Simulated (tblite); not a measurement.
Species: 3-methyl-1,2-butadiene, C5H8.
InChI=1S/C5H8/c1-4-5(2)3/h1H2,2-3H3

All values are computed: GFN2-xTB (tblite) harmonic vibrations without scaling, gas phase. The method is semi-empirical: single wavenumbers can be off by several per cent or more.

Harmonic wavenumbers (cm⁻¹): 123.8, 152.4, 158.9, 252.2, 335.3, 396.3, 543.9, 596.2, 786.3, 859.4, 970.7, 976.3, 989.8, 1026.3, 1077.2, 1209.4, 1325.6, 1391.6, 1403.0, 1454.3, 1478.0, 1480.1, 1487.4, 1500.6, 2097.2, 2992.1, 2995.3, 3004.0, 3010.3, 3046.4, 3049.4, 3057.9, 3059.8.

A = 8426, B = 3649, C = 2676 MHz; mass 68.063 u (most abundant isotopes); point group C2v, symmetry number 2.

**Question.** What is the zero-point energy?

**Answer.** ½Σν̃ = 24144 cm⁻¹ = 69.03 kcal/mol.

**Question.** Give the ideal-gas entropy at 273.15 K and 1 bar in the rigid-rotor, harmonic-oscillator model (classical rotation).

**Answer.** Translation 38.16, rotation 24.13, vibration 12.78: S = 75.1 cal/(mol K).

**Question.** And Cp and H(273.15 K) − H(0)?

**Answer.** Cp = 23.30 cal/(mol K), of which vibrations give 15.35 (their classical limit is 33 R = 65.6); H(273.15 K) − H(0) = 4.21 kcal/mol without the zero-point energy, 2.03 from vibrations.

**Question.** What must be added to the electronic energy to get the Gibbs energy at 273.15 K and 1 bar?

**Answer.** ZPE + [H(273.15 K) − H(0)] − T·S = 69.03 + 4.21 − 20.51 = 52.73 kcal/mol.

**Question.** Blend soft modes into free rotors: weight 1/[1 + (100 cm⁻¹/ν̃)⁴] for the oscillator and the rest for a rotor with moment μB/(μ + B), μ = h/(8π²ν), B = 10⁻⁴⁴ kg m². What vibrational entropy results?

**Answer.** 12.67 cal/(mol K) in place of 12.78, which changes −T·S at 273.15 K by +0.03 kcal/mol.

**Question.** How do the functions run with temperature in this model?

**Answer.** 
```tsv
T (K)	S (cal/(mol K))	Cp (cal/(mol K))	H − H(0) (kcal/mol)	G − H(0) (kcal/mol)	ln q(vib)
50	49.3	9.7	0.42	-2.05	0.05
100	57.3	13.6	1.00	-4.73	0.45
298.15	77.2	24.7	4.81	-18.21	3.03
373.15	83.2	29.1	6.83	-24.22	4.07
500	92.7	35.9	10.96	-35.39	5.85
750	109.3	46.1	21.28	-60.69	9.33
1000	123.6	53.2	33.73	-89.84	12.67
```

q(vib) and H(0) count from the zero-point level.

**Question.** Which modes carry the vibrational entropy at 273.15 K?

**Answer.** 123.8 cm⁻¹: 2.87; 152.4 cm⁻¹: 2.48; 158.9 cm⁻¹: 2.40; 252.2 cm⁻¹: 1.56; 335.3 cm⁻¹: 1.10; 396.3 cm⁻¹: 0.85 cal/(mol K); the other 27 give 1.53 together.

Hindered rotation and anharmonicity are outside this model.
